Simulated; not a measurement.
We consider rock-salt TiN, described by PBE (PAW).

A relaxed, unreconstructed slab of the (100) face has 12 atoms, two equal faces of 9.018 Å² each and an energy of -17321.3090 eV. A bulk cell of 4 atoms with the same orientation and in-plane k mesh has -5774.2273 eV. Energies are extrapolated to zero smearing.

Settings: plane-wave cutoff 500 eV, 14×14×1 k mesh (along the axes of the cell as run), Fermi–Dirac smearing 0.05 eV, scalar-relativistic PAW data made under PBE.

Worked out: γ = (E_slab − N E_bulk per atom)/2A = [-17321.3090 − 12 × (-5774.2273/4)]/(2 × 9.018) = 0.0761 eV/Å². With 16.022 J/m² per eV/Å² this is 1.22 J/m², or 0.69 eV per surface cell and face.

Note: the run warned of electron density left in the vacuum.
